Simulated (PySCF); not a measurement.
Compound: C₂HClN₂S.
SMILES: `Clc1ncns1`

The calculation used MP2 and CCSD/aug-cc-pVDZ in PySCF, restricted Hartree–Fock reference, frozen core, non-relativistic, gas phase, PBE0-D3(BJ)/def2-SVP geometry.

E(HF) = -1042.24712 Eh.

**Question.** How large is the problem?

**Answer.** 155 basis functions and 60 electrons; 14 orbitals frozen, which leaves o = 16 correlated occupied and v = 125 virtual orbitals. That is o·v = 2000 singles and o·v(o·v + 1)/2 = 2001000 distinct closed-shell doubles amplitudes before symmetry; the costliest CCSD step grows as o²v⁴ = 6.2 × 10^10.

**Question.** What are the MP2 and CCSD correlation energies?

**Answer.** MP2 -0.8913 Eh and CCSD -0.9115 Eh, which gives totals of -1043.13846 and -1043.15860 Eh. That is 0.775 eV for each correlated electron at CCSD (2393 kJ/mol in all, 0.087 % of the total energy); MP2 gives 97.8 % of the CCSD value.

**Question.** What is the T1 diagnostic?

**Answer.** 0.0174, below the customary warning level of 0.02. It is the norm of the spatial-orbital singles amplitudes over the root of the number of correlated electrons, so the norm is 0.098.

**Question.** How does correlation change the dipole moment?

**Answer.** HF gives 0.53 D and CCSD (unrelaxed density) 0.63 D, a change of +0.10 D; the two vectors are 24° apart.

Connected triples and the basis-set limit are missing.

Cost: the PySCF run behind this (7 atoms in its input) took 5.3 min on one thread (processor not recorded).
